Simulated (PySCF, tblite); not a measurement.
# C2H6S: protonation, NMR shifts

What do calculations give for the protonation, NMR shifts of C2H6S (`CCS`)?

Programs: tblite 0.8.0 and PySCF 2.14.0, with routines of our own; each step states its level. All values are computed. Atoms count from 0.

## 1. The system as given

9 atoms, charge 0, multiplicity 1; geometry from: start built from the parent or by distance geometry.

## 2. Geometry optimisation with GFN2-xTB

The job: settings as JSON, then the geometry in Å.

```
{"job": {"kind": "relax", "xc": "GFN2-xTB", "basis": "xTB"}, "charge": 0, "multiplicity": 1}
C     -0.773000     0.505700     0.106500
C      0.104000    -0.671000    -0.109800
S      1.795300    -0.449100     0.563800
H     -1.741500     0.313700    -0.459900
H     -0.370400     1.443500    -0.281900
H     -1.106400     0.607700     1.174500
H     -0.388700    -1.527900     0.422800
H      0.099100    -0.931400    -1.162500
H      2.408800     0.720800     0.123500
```

Run with:

```console
OMP_NUM_THREADS=1 python redox_run.py task.json out
```

One launch serves the whole session: the jobs run in the order shown.

The log of the run:

```text
step      E/eV     max force
  0    -287.43004    2.490
  1    -287.56071    1.157
  2    -287.62527    0.925
  3    -287.68248    0.825
  4    -287.74421    0.643
  5    -287.77505    0.540
  6    -287.79021    0.323
  7    -287.79843    0.351
  8    -287.80785    0.315
  9    -287.81731    0.306
 10    -287.82429    0.236
 11    -287.82961    0.234
 12    -287.83515    0.212
 13    -287.83983    0.253
 14    -287.84247    0.189
 15    -287.84353    0.102
 16    -287.84417    0.102
 17    -287.84491    0.117
 18    -287.84560    0.095
 19    -287.84605    0.065
 20    -287.84632    0.050
 21    -287.84656    0.061
 22    -287.84678    0.047
 23    -287.84694    0.036
 24    -287.84703    0.024
 25    -287.84709    0.027
 26    -287.84718    0.030
 27    -287.84729    0.040
 28    -287.84748    0.049
 29    -287.84775    0.051
 30    -287.84803    0.058
 31    -287.84827    0.052
 32    -287.84847    0.047
 33    -287.84865    0.039
 34    -287.84882    0.040
 35    -287.84895    0.031
 36    -287.84901    0.019
 37    -287.84905    0.018
 38    -287.84908    0.016
 39    -287.84912    0.017
 40    -287.84914    0.010
 41    -287.84915    0.009
```

Relaxation path: (not every step is listed)

```csv
step,energy from step 0 (eV),largest force (eV/Å)
0,0.0000,2.4901
1,-0.1307,1.1568
2,-0.1952,0.9248
3,-0.2524,0.8245
4,-0.3142,0.6430
5,-0.3450,0.5397
6,-0.3602,0.3230
7,-0.3684,0.3513
8,-0.3778,0.3147
10,-0.3942,0.2363
12,-0.4051,0.2118
14,-0.4124,0.1895
16,-0.4141,0.1021
18,-0.4156,0.0953
20,-0.4163,0.0504
22,-0.4167,0.0471
24,-0.4170,0.0241
26,-0.4171,0.0303
28,-0.4174,0.0488
30,-0.4180,0.0577
32,-0.4184,0.0465
34,-0.4188,0.0398
36,-0.4190,0.0189
37,-0.4190,0.0181
38,-0.4190,0.0160
39,-0.4191,0.0175
40,-0.4191,0.0104
41,-0.4191,0.0094
```

Distances of close pairs at the start and the end, largest changes first:

```csv
bond,before (Å),after (Å),change (Å)
S2–H8,1.392,1.332,-0.061
C0–H3,1.138,1.088,-0.050
C0–H5,1.123,1.088,-0.036
C1–H6,1.123,1.089,-0.033
C0–C1,1.483,1.516,+0.032
C1–H7,1.084,1.090,+0.006
C1–S2,1.834,1.829,-0.005
C0–H4,1.092,1.089,-0.003
```

The final coordinates are the input of the step that follows.

## 3. Infrared spectrum with GFN2-xTB

The job: settings as JSON, then the geometry in Å.

```
{"job": {"kind": "ir", "xc": "GFN2-xTB", "basis": "xTB"}, "charge": 0, "multiplicity": 1}
C     -0.801359     0.520280     0.106046
C      0.108670    -0.672378    -0.111070
S      1.728238    -0.467832     0.714714
H     -1.768702     0.333489    -0.356235
H     -0.373855     1.418226    -0.336695
H     -0.949450     0.694942     1.169360
H     -0.312130    -1.573648     0.333340
H      0.294829    -0.851137    -1.170109
H      2.100882     0.610046     0.027530
```

The log of the run:

```text
mode    cm-1     km/mol
  1     199.4     28.19
  2     237.1     12.13
  3     311.6      2.61
  4     679.5      1.15
  5     750.7      4.96
  6     850.6     14.10
  7    1018.0      6.35
  8    1057.9      3.89
  9    1092.2      3.80
 10    1227.6      1.76
 11    1261.6     20.58
 12    1407.6      5.01
 13    1451.4      0.07
 14    1487.6      7.06
 15    1494.0      1.83
 16    2434.3    137.33
 17    2981.5     14.75
 18    3006.7      4.47
 19    3026.4     35.03
 20    3029.9     25.49
 21    3042.5     16.57
ZPE 191.691  H(298)-E 206.578  G(298)-E 121.344 kJ/mol  S 285.88 J/(mol K)
```

Which atoms move in the most intense modes:

```csv
cm⁻¹,km/mol,atoms
199,28.2,"H8 67 %, H5 12 %, H4 10 %"
851,14.1,"H8 41 %, H4 17 %, H6 13 %"
1262,20.6,"H6 41 %, H7 30 %, C1 19 %"
2434,137.3,H8 97 %
2982,14.8,H7 91 %
3026,35.0,"H3 74 %, H4 14 %"
3030,25.5,"H4 70 %, H3 18 %"
3042,16.6,H5 91 %
```

## 4. Relaxing the molecule at PBE0-D3(BJ)/def2-SVP

Settings changed since step 3:

```diff
@@ -1,2 +1,2 @@
-{"job": {"kind": "ir", "xc": "GFN2-xTB", "basis": "xTB"}, "charge": 0, "multiplicity": 1}
+{"job": {"xc": "PBE0", "basis": "def2-SVP", "d3": "d3bj", "grid": 1, "kind": "geom"}, "charge": 0, "multiplicity": 1}
 C     -0.801359     0.520280     0.106046
```

The log of the run:

```text
step   0  E = -477.59485979  max force = 0.012862
step   1  E = -477.59586187  max force = 0.002844
step   2  E = -477.59589391  max force = 0.000190
step   3  E = -477.59589528  max force = 0.000071
optimisation converged
```

It took 10 s on 1 thread of Arm Neoverse N1, shared host.

Along the way:

```csv
step,energy from step 0 (eV),largest force component (eV/Å)
0,0.0000,0.6614
1,-0.0273,0.1462
2,-0.0281,0.0098
3,-0.0282,0.0037
```

Distances of close pairs at the start and the end, largest changes first:

```csv
bond,before (Å),after (Å),change (Å)
S2–H8,1.332,1.351,+0.020
C0–H3,1.088,1.102,+0.014
C0–H4,1.089,1.101,+0.013
C0–H5,1.088,1.100,+0.012
C1–H6,1.089,1.101,+0.012
C1–H7,1.090,1.101,+0.011
C1–S2,1.829,1.821,-0.008
C0–C1,1.516,1.516,+0.000
```

The final coordinates are the input of the step that follows.

```csv
at the end point,value
point group (found at 0.08 Å tolerance),C1
"rotational constants (GHz, main isotopes)","28.975, 5.272, 4.843"
dipole moment (D),1.63
```

## 5. Harmonic vibrations (C₂H₆S): PBE0-D3(BJ)/def2-SVP

The job: settings as JSON, then the geometry in Å.

```
{"job": {"xc": "PBE0", "basis": "def2-SVP", "d3": "d3bj", "grid": 2, "kind": "hessian"}, "charge": 0, "multiplicity": 1}
C     -0.811022     0.518531     0.106755
C      0.123180    -0.656319    -0.105887
S      1.738079    -0.488246     0.718520
H     -1.787522     0.331432    -0.368864
H     -0.397305     1.440385    -0.331302
H     -0.975418     0.702397     1.178692
H     -0.299975    -1.576727     0.326197
H      0.282140    -0.857554    -1.176552
H      2.153724     0.594414     0.025375
```

The log of the run:

```text
coarse grid: 7520 points
cycle   1  E = -477.5307222675  dE =  2.151e-02  |g| = 2.389e-01  |ddm| = 2.756e+00
cycle   2  E = -477.5343375725  dE = -3.615e-03  |g| = 2.293e-01  |ddm| = 6.036e-01
cycle   3  E = -477.5486824380  dE = -1.434e-02  |g| = 2.438e-02  |ddm| = 2.546e-01
cycle   4  E = -477.5488099115  dE = -1.275e-04  |g| = 1.252e-02  |ddm| = 5.056e-02
cycle   5  E = -477.5488526817  dE = -4.277e-05  |g| = 2.886e-03  |ddm| = 1.775e-02
cycle   6  E = -477.5488546866  dE = -2.005e-06  |g| = 5.963e-04  |ddm| = 3.040e-03
final grid: 66400 points
cycle   7  E = -477.5959068909  dE = -1.088e-05  |g| = 6.490e-03  |ddm| = 2.056e-02
cycle   8  E = -477.5959007394  dE =  6.152e-06  |g| = 8.021e-03  |ddm| = 1.482e-02
cycle   9  E = -477.5959180774  dE = -1.734e-05  |g| = 5.423e-04  |ddm| = 8.547e-03
cycle  10  E = -477.5959181563  dE = -7.898e-08  |g| = 1.044e-04  |ddm| = 6.543e-04
cycle  11  E = -477.5959181590  dE = -2.688e-09  |g| = 2.204e-05  |ddm| = 1.115e-04
cycle  12  E = -477.5959181591  dE = -1.164e-10  |g| = 6.559e-06  |ddm| = 3.167e-05
cycle  13  E = -477.5959181591  dE = -1.432e-11  |g| = 7.116e-07  |ddm| = 1.034e-05
converged SCF energy = -477.5959181591

mode    cm-1
  1     224.9
  2     269.4
  3     334.7
  4     678.7
  5     738.5
  6     874.7
  7     998.4
  8    1075.9
  9    1120.5
 10    1268.0
 11    1295.6
 12    1391.8
 13    1452.7
 14    1461.0
 15    1470.0
 16    2706.8
 17    3052.3
 18    3083.4
 19    3136.7
 20    3146.8
 21    3165.4
ZPE 197.062  H(298)-E 211.643  G(298)-E 127.102 kJ/mol  S 283.55 J/(mol K)
```

Run time: 83 s. Hardware: 1 thread of Arm Neoverse N1, shared host; peak memory 1.1 GiB.

Zero-point energy 197.06 kJ/mol (xTB gave 191.69).

## 6. Single point (C₂H₆S): wB97X-D3(BJ)/def2-TZVP

Geometry: PBE0-D3(BJ)/def2-SVP.

Settings changed since step 5:

```diff
@@ -1,2 +1,2 @@
-{"job": {"xc": "PBE0", "basis": "def2-SVP", "d3": "d3bj", "grid": 2, "kind": "hessian"}, "charge": 0, "multiplicity": 1}
+{"job": {"kind": "sp", "xc": "wB97X", "basis": "def2-TZVP", "d3": "d3bj", "grid": 2}, "charge": 0, "multiplicity": 1}
 C     -0.811022     0.518531     0.106755
```

The log of the run:

```text
coarse grid: 7520 points
cycle   1  E = -478.1029355892  dE =  1.040e-01  |g| = 2.354e-01  |ddm| = 1.961e+00
cycle   2  E = -478.1179991758  dE = -1.506e-02  |g| = 1.456e-01  |ddm| = 3.314e-01
cycle   3  E = -478.1227952963  dE = -4.796e-03  |g| = 2.981e-02  |ddm| = 1.170e-01
cycle   4  E = -478.1230573950  dE = -2.621e-04  |g| = 1.024e-02  |ddm| = 2.926e-02
cycle   5  E = -478.1230942232  dE = -3.683e-05  |g| = 3.214e-03  |ddm| = 1.237e-02
cycle   6  E = -478.1230983080  dE = -4.085e-06  |g| = 7.354e-04  |ddm| = 4.390e-03
final grid: 66400 points
cycle   7  E = -478.1200172973  dE = -2.403e-05  |g| = 2.786e-03  |ddm| = 1.818e-02
cycle   8  E = -478.1200181770  dE = -8.798e-07  |g| = 2.182e-03  |ddm| = 3.085e-03
cycle   9  E = -478.1200192191  dE = -1.042e-06  |g| = 1.771e-04  |ddm| = 1.406e-03
cycle  10  E = -478.1200192336  dE = -1.455e-08  |g| = 9.302e-05  |ddm| = 3.692e-04
cycle  11  E = -478.1200192363  dE = -2.618e-09  |g| = 1.973e-05  |ddm| = 1.014e-04
converged SCF energy = -478.1200192363
```

Run time: 6.3 s. Hardware: 1 thread of Arm Neoverse N1, shared host; peak memory 0.56 GiB.

## 7. Geometry optimisation with GFN2-xTB

This step treats C₂H₇S+, `CC[SH2+]`.

The job: settings as JSON, then the geometry in Å.

```
{"job": {"kind": "relax", "xc": "GFN2-xTB", "basis": "xTB"}, "charge": 1, "multiplicity": 1}
C     -0.794800     0.512400     0.101500
C      0.112500    -0.647700    -0.128900
S      1.755500    -0.495900     0.721700
H     -1.790000     0.346100    -0.389500
H     -0.400500     1.436500    -0.320000
H     -0.986400     0.700700     1.169900
H     -0.299600    -1.570900     0.315200
H      0.293600    -0.848500    -1.171500
H      2.162700     0.587600     0.024100
H      1.842600     0.241000     1.888200
```

The log of the run:

```text
step      E/eV     max force
  0    -288.76655    1.577
  1    -288.84757    0.912
  2    -288.89551    0.810
  3    -288.94213    0.671
  4    -288.98219    0.632
  5    -289.01057    0.592
  6    -289.03097    0.398
  7    -289.04373    0.324
  8    -289.05144    0.278
  9    -289.05909    0.311
 10    -289.06512    0.205
 11    -289.07023    0.204
 12    -289.07410    0.169
 13    -289.07700    0.177
 14    -289.07932    0.160
 15    -289.08147    0.159
 16    -289.08347    0.131
 17    -289.08509    0.140
 18    -289.08632    0.100
 19    -289.08742    0.105
 20    -289.08858    0.089
 21    -289.08949    0.088
 22    -289.09000    0.058
 23    -289.09032    0.059
 24    -289.09066    0.055
 25    -289.09108    0.062
 26    -289.09145    0.050
 27    -289.09171    0.051
 28    -289.09194    0.051
 29    -289.09223    0.064
 30    -289.09254    0.069
 31    -289.09273    0.037
 32    -289.09280    0.022
 33    -289.09285    0.023
 34    -289.09293    0.040
 35    -289.09304    0.052
 36    -289.09319    0.044
 37    -289.09336    0.034
 38    -289.09356    0.046
 39    -289.09388    0.064
 40    -289.09434    0.093
 41    -289.09480    0.083
 42    -289.09510    0.040
 43    -289.09524    0.030
 44    -289.09535    0.030
 45    -289.09543    0.030
 46    -289.09547    0.015
 47    -289.09549    0.012
 48    -289.09550    0.011
 49    -289.09552    0.011
 50    -289.09553    0.007
```

Along the way: (not every step is listed)

```csv
step,energy from step 0 (eV),largest force (eV/Å)
0,0.0000,1.5767
1,-0.0810,0.9119
2,-0.1290,0.8098
3,-0.1756,0.6711
4,-0.2156,0.6318
5,-0.2440,0.5925
6,-0.2644,0.3978
7,-0.2772,0.3243
8,-0.2849,0.2776
11,-0.3037,0.2036
14,-0.3128,0.1601
17,-0.3185,0.1395
20,-0.3220,0.0886
23,-0.3238,0.0592
26,-0.3249,0.0495
29,-0.3257,0.0643
32,-0.3263,0.0220
35,-0.3265,0.0522
38,-0.3270,0.0464
41,-0.3283,0.0832
44,-0.3288,0.0297
45,-0.3289,0.0300
46,-0.3289,0.0153
47,-0.3289,0.0119
48,-0.3290,0.0115
49,-0.3290,0.0112
50,-0.3290,0.0073
```

Close pairs (by a distance rule), those that changed most:

```csv
bond,before (Å),after (Å),change (Å)
C0–H3,1.122,1.088,-0.034
S2–H9,1.383,1.354,-0.028
C0–C1,1.491,1.509,+0.018
C0–H5,1.102,1.088,-0.014
C1–H6,1.104,1.090,-0.014
C1–H7,1.077,1.090,+0.013
C1–S2,1.856,1.848,-0.009
S2–H8,1.351,1.355,+0.003
```

The end geometry stands in the next job.

## 8. Infrared spectrum with GFN2-xTB

The job: settings as JSON, then the geometry in Å.

```
{"job": {"kind": "ir", "xc": "GFN2-xTB", "basis": "xTB"}, "charge": 1, "multiplicity": 1}
C     -0.730191     0.541199     0.117215
C      0.134039    -0.678126    -0.089608
S      1.840689    -0.465404     0.585944
H     -1.708029     0.345217    -0.318848
H     -0.321268     1.419124    -0.377979
H     -0.879519     0.761156     1.171925
H     -0.266160    -1.558818     0.413674
H      0.271199    -0.912172    -1.145619
H      2.073121     0.763977     0.066194
H      1.481761     0.045105     1.787875
```

The log of the run:

```text
mode    cm-1     km/mol
  1     180.1     39.60
  2     254.8      1.40
  3     307.2      5.87
  4     616.2      6.86
  5     677.1      0.05
  6     772.2     19.19
  7     824.8     19.43
  8     992.8     25.99
  9    1055.3      0.50
 10    1088.0      0.40
 11    1101.6      2.88
 12    1193.3      0.48
 13    1231.4     13.28
 14    1403.6     30.39
 15    1421.5      5.41
 16    1463.3      5.22
 17    1467.2     31.34
 18    2277.4     32.22
 19    2284.9     37.41
 20    3007.5      4.57
 21    3011.6      3.31
 22    3046.6      0.98
 23    3052.6      3.55
 24    3055.6      7.23
ZPE 214.050  H(298)-E 229.458  G(298)-E 143.219 kJ/mol  S 289.25 J/(mol K)
```

Which atoms move in the most intense modes:

```csv
cm⁻¹,km/mol,atoms
180,39.6,"H9 39 %, H8 39 %"
772,19.2,"H8 41 %, H9 40 %"
825,19.4,"H7 19 %, H6 19 %, H5 15 %, H4 15 %"
993,26.0,"H3 39 %, C0 25 %, C1 13 %"
1404,30.4,"H6 25 %, H7 25 %, H3 16 %, H4 12 %"
1467,31.3,"H3 51 %, H4 23 %, H5 22 %"
2277,32.2,"H8 74 %, H9 23 %"
2285,37.4,"H9 74 %, H8 23 %"
```

## 9. Optimising the geometry at PBE0-D3(BJ)/def2-SVP

This step treats C2H7S+, `CC[SH2+]`.

Settings changed since step 8:

```diff
@@ -1,2 +1,2 @@
-{"job": {"kind": "ir", "xc": "GFN2-xTB", "basis": "xTB"}, "charge": 1, "multiplicity": 1}
+{"job": {"xc": "PBE0", "basis": "def2-SVP", "d3": "d3bj", "grid": 1, "kind": "geom"}, "charge": 1, "multiplicity": 1}
 C     -0.730191     0.541199     0.117215
```

The log of the run:

```text
step   0  E = -477.90574167  max force = 0.010444
step   1  E = -477.90716654  max force = 0.002673
step   2  E = -477.90719343  max force = 0.000462
step   3  E = -477.90719492  max force = 0.000130
optimisation converged
```

Wall time 12 s (1 thread of Arm Neoverse N1, shared host); peak memory 0.38 GiB.

Step by step:

```csv
step,energy from step 0 (eV),largest force component (eV/Å)
0,0.0000,0.5371
1,-0.0388,0.1375
2,-0.0395,0.0238
3,-0.0395,0.0067
```

Distances of close pairs at the start and the end, largest changes first:

```csv
bond,before (Å),after (Å),change (Å)
C0–H3,1.088,1.101,+0.012
C0–H5,1.088,1.100,+0.012
C0–H4,1.088,1.100,+0.012
C1–H7,1.090,1.102,+0.012
C1–H6,1.090,1.102,+0.011
C1–S2,1.848,1.839,-0.008
S2–H9,1.354,1.361,+0.007
S2–H8,1.355,1.361,+0.006
```

The end geometry stands in the next job.

```csv
at the end point,value
point group (found at 0.08 Å tolerance),Cs
"rotational constants (GHz, main isotopes)","26.097, 5.107, 4.684"
```

## 10. Harmonic vibrations (C₂H₇S+): PBE0-D3(BJ)/def2-SVP

The job: settings as JSON, then the geometry in Å.

```
{"job": {"xc": "PBE0", "basis": "def2-SVP", "d3": "d3bj", "grid": 2, "kind": "hessian"}, "charge": 1, "multiplicity": 1}
C     -0.752106     0.576348     0.103744
C      0.108674    -0.646141    -0.090587
S      1.811690    -0.518178     0.592525
H     -1.736458     0.369509    -0.343780
H     -0.340873     1.462241    -0.402323
H     -0.916827     0.806798     1.166684
H     -0.280714    -1.550810     0.403417
H      0.292058    -0.900754    -1.146858
H      2.175442     0.694917     0.094213
H      1.533128    -0.032041     1.832797
```

The log of the run:

```text
coarse grid: 8136 points
cycle   1  E = -477.8341248030  dE =  3.648e-01  |g| = 2.824e-01  |ddm| = 2.831e+00
cycle   2  E = -477.8412381019  dE = -7.113e-03  |g| = 2.575e-01  |ddm| = 7.795e-01
cycle   3  E = -477.8598357003  dE = -1.860e-02  |g| = 3.672e-02  |ddm| = 3.262e-01
cycle   4  E = -477.8601556894  dE = -3.200e-04  |g| = 1.290e-02  |ddm| = 4.184e-02
cycle   5  E = -477.8601971341  dE = -4.144e-05  |g| = 3.131e-03  |ddm| = 1.339e-02
cycle   6  E = -477.8601997021  dE = -2.568e-06  |g| = 8.041e-04  |ddm| = 3.886e-03
final grid: 71768 points
cycle   7  E = -477.9071856556  dE = -1.267e-05  |g| = 6.097e-03  |ddm| = 2.031e-02
cycle   8  E = -477.9071812165  dE =  4.439e-06  |g| = 7.296e-03  |ddm| = 1.259e-02
cycle   9  E = -477.9071955513  dE = -1.433e-05  |g| = 4.021e-04  |ddm| = 7.113e-03
cycle  10  E = -477.9071955949  dE = -4.352e-08  |g| = 1.012e-04  |ddm| = 5.004e-04
cycle  11  E = -477.9071955974  dE = -2.589e-09  |g| = 1.770e-05  |ddm| = 1.016e-04
cycle  12  E = -477.9071955975  dE = -7.458e-11  |g| = 5.554e-06  |ddm| = 2.083e-05
converged SCF energy = -477.9071955975

mode    cm-1
  1     207.1
  2     271.0
  3     311.9
  4     588.9
  5     681.4
  6     805.0
  7     842.3
  8     980.7
  9    1106.9
 10    1125.9
 11    1183.7
 12    1271.4
 13    1306.6
 14    1400.1
 15    1439.7
 16    1458.5
 17    1461.8
 18    2640.0
 19    2660.5
 20    3068.8
 21    3098.6
 22    3162.7
 23    3172.0
 24    3182.4
ZPE 223.866  H(298)-E 239.025  G(298)-E 153.313 kJ/mol  S 287.48 J/(mol K)
```

Wall time 1.8 min (1 thread of Arm Neoverse N1, shared host); peak memory 1.3 GiB.

Zero-point energy 223.87 kJ/mol (xTB gave 214.05).

## 11. Single point (C₂H₇S+): wB97X-D3(BJ)/def2-TZVP

Geometry: PBE0-D3(BJ)/def2-SVP.

Settings changed since step 10:

```diff
@@ -1,2 +1,2 @@
-{"job": {"xc": "PBE0", "basis": "def2-SVP", "d3": "d3bj", "grid": 2, "kind": "hessian"}, "charge": 1, "multiplicity": 1}
+{"job": {"kind": "sp", "xc": "wB97X", "basis": "def2-TZVP", "d3": "d3bj", "grid": 2}, "charge": 1, "multiplicity": 1}
 C     -0.752106     0.576348     0.103744
```

The log of the run:

```text
coarse grid: 8136 points
cycle   1  E = -478.3957050797  dE =  4.896e-01  |g| = 3.452e-01  |ddm| = 2.027e+00
cycle   2  E = -478.4305700674  dE = -3.486e-02  |g| = 1.870e-01  |ddm| = 4.606e-01
cycle   3  E = -478.4379353266  dE = -7.365e-03  |g| = 3.182e-02  |ddm| = 1.454e-01
cycle   4  E = -478.4382385663  dE = -3.032e-04  |g| = 1.330e-02  |ddm| = 4.489e-02
cycle   5  E = -478.4382845673  dE = -4.600e-05  |g| = 3.010e-03  |ddm| = 1.211e-02
cycle   6  E = -478.4382882866  dE = -3.719e-06  |g| = 9.290e-04  |ddm| = 4.525e-03
final grid: 71768 points
cycle   7  E = -478.4348981822  dE = -2.584e-05  |g| = 3.020e-03  |ddm| = 1.856e-02
cycle   8  E = -478.4348992371  dE = -1.055e-06  |g| = 2.258e-03  |ddm| = 3.162e-03
cycle   9  E = -478.4349002862  dE = -1.049e-06  |g| = 1.644e-04  |ddm| = 1.421e-03
cycle  10  E = -478.4349002974  dE = -1.124e-08  |g| = 8.777e-05  |ddm| = 2.816e-04
cycle  11  E = -478.4349002996  dE = -2.192e-09  |g| = 1.679e-05  |ddm| = 7.521e-05
converged SCF energy = -478.4349002996
```

It took 6.4 s on 1 thread of Arm Neoverse N1, shared host; peak memory 0.57 GiB.

## 12. Single point (C2H6S): wB97X-D3(BJ)/def2-TZVP in N,N-dimethylformamide

Geometry: PBE0-D3(BJ)/def2-SVP.

The job: settings as JSON, then the geometry in Å.

```
{"job": {"kind": "sp", "xc": "wB97X", "basis": "def2-TZVP", "d3": "d3bj", "grid": 2, "solvent": "N,N-dimethylformamide"}, "charge": 0, "multiplicity": 1}
C     -0.811022     0.518531     0.106755
C      0.123180    -0.656319    -0.105887
S      1.738079    -0.488246     0.718520
H     -1.787522     0.331432    -0.368864
H     -0.397305     1.440385    -0.331302
H     -0.975418     0.702397     1.178692
H     -0.299975    -1.576727     0.326197
H      0.282140    -0.857554    -1.176552
H      2.153724     0.594414     0.025375
```

The log of the run:

```text
final grid: 66400 points
cycle   1  E = -478.1248906510  dE = -6.034e-04  |g| = 1.216e-02  |ddm| = 9.025e-02
cycle   2  E = -478.1249628889  dE = -7.224e-05  |g| = 6.384e-03  |ddm| = 3.694e-02
cycle   3  E = -478.1249758687  dE = -1.298e-05  |g| = 2.387e-03  |ddm| = 1.072e-02
cycle   4  E = -478.1249795796  dE = -3.711e-06  |g| = 6.796e-04  |ddm| = 9.694e-03
cycle   5  E = -478.1249798105  dE = -2.309e-07  |g| = 1.872e-04  |ddm| = 2.265e-03
cycle   6  E = -478.1249798237  dE = -1.321e-08  |g| = 3.497e-05  |ddm| = 4.483e-04
cycle   7  E = -478.1249798247  dE = -9.669e-10  |g| = 7.494e-06  |ddm| = 1.493e-04
converged SCF energy = -478.1249798247
```

Run time: 5.9 s. Hardware: 1 thread of Arm Neoverse N1, shared host; peak memory 0.58 GiB.

## 13. Single point (C2H7S+): wB97X-D3(BJ)/def2-TZVP in N,N-dimethylformamide

Geometry: PBE0-D3(BJ)/def2-SVP.

The job: settings as JSON, then the geometry in Å.

```
{"job": {"kind": "sp", "xc": "wB97X", "basis": "def2-TZVP", "d3": "d3bj", "grid": 2, "solvent": "N,N-dimethylformamide"}, "charge": 1, "multiplicity": 1}
C     -0.752106     0.576348     0.103744
C      0.108674    -0.646141    -0.090587
S      1.811690    -0.518178     0.592525
H     -1.736458     0.369509    -0.343780
H     -0.340873     1.462241    -0.402323
H     -0.916827     0.806798     1.166684
H     -0.280714    -1.550810     0.403417
H      0.292058    -0.900754    -1.146858
H      2.175442     0.694917     0.094213
H      1.533128    -0.032041     1.832797
```

The log of the run:

```text
final grid: 71768 points
cycle   1  E = -478.5371077879  dE = -1.351e-03  |g| = 1.613e-02  |ddm| = 1.308e-01
cycle   2  E = -478.5372296837  dE = -1.219e-04  |g| = 6.982e-03  |ddm| = 4.060e-02
cycle   3  E = -478.5372471119  dE = -1.743e-05  |g| = 2.781e-03  |ddm| = 1.053e-02
cycle   4  E = -478.5372513477  dE = -4.236e-06  |g| = 9.638e-04  |ddm| = 7.350e-03
cycle   5  E = -478.5372516930  dE = -3.453e-07  |g| = 1.474e-04  |ddm| = 1.781e-03
cycle   6  E = -478.5372517039  dE = -1.093e-08  |g| = 5.546e-05  |ddm| = 4.064e-04
cycle   7  E = -478.5372517053  dE = -1.415e-09  |g| = 9.626e-06  |ddm| = 1.483e-04
converged SCF energy = -478.5372517053
```

It took 7 s on 1 thread of Arm Neoverse N1, shared host; peak memory 0.61 GiB.

(Continued in part 2 of 2.)
